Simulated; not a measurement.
Job for the program: R-PBE0/def2-TZVPPD on H2O (SMILES O) with ghost functions, monomers drawn apart or pushed together. Files ending in .json are basis or fitting sets from the Basis Set Exchange.

Input:
```yaml
crystal:
  periodic: [false, false, false]
  atoms:
    - {symbol: O, position_ang: [0.27258377, -0.06742873, -0.14027759]}
    - {symbol: H, position_ang: [0.04932037, -0.00882838, 0.80924720]}
    - {symbol: H, position_ang: [-0.56640305, -0.01017166, -0.60626815]}
basis:
  gaussian:
    orbitals: def2-TZVPPD.json
    ghost_atoms:
      - {symbol: N, position_ang: [-0.13655326, 0.08426573, 2.56007614]}
      - {symbol: H, position_ang: [-1.02180984, 0.38792627, 2.94922246]}
      - {symbol: H, position_ang: [0.07979399, -0.82302335, 2.95732086]}
      - {symbol: H, position_ang: [0.57579275, 0.73391524, 2.87406748]}
hamiltonian:
  xc: {name: PBE0}
scf: {lower_state_search: off}
```

The log:

```
WARN dft: RAYON_NUM_THREADS=2 ignored (pool sized by the plan → 2); use --threads N
Functional definition: PBE0
these checks for a lower state are left out or cut short: stability, starts, cluster_reference, orbital_swaps, neighbouring_geometries, increment
integrals: 0.04 GiB planned
635 factors; their error is unknown
mean field: 0.47 GiB planned
mean field evaluation 1: about -2074.4801 eV, gradient 5.0e1 eV
mean field evaluation 2: about -2067.0794 eV, gradient 8.1e1 eV
mean field evaluation 4: about -2078.4823 eV, gradient 2.8e-1 eV
mean field evaluation 8: about -2078.4872 eV, gradient 2.1e-3 eV
mean field -2078.48719658 eV, -76.3829956249 hartree, gradient 7.7e-6 eV, S^2 0.000000; 0 other end points of the search recorded, 0 dependent functions left out
reference -2078.48722532 eV, -76.3829966813 hartree; 5, 5 occupied and 157, 157 virtual orbitals, 635 factors
Total energy: -2078.48722532 eV, -76.3829966813 hartree
Checks for a lower state left out: stability, starts, cluster_reference, orbital_swaps, neighbouring_geometries, increment
```

Self-consistency was reached.

Cost: about 1.1 core-seconds (a rough figure).
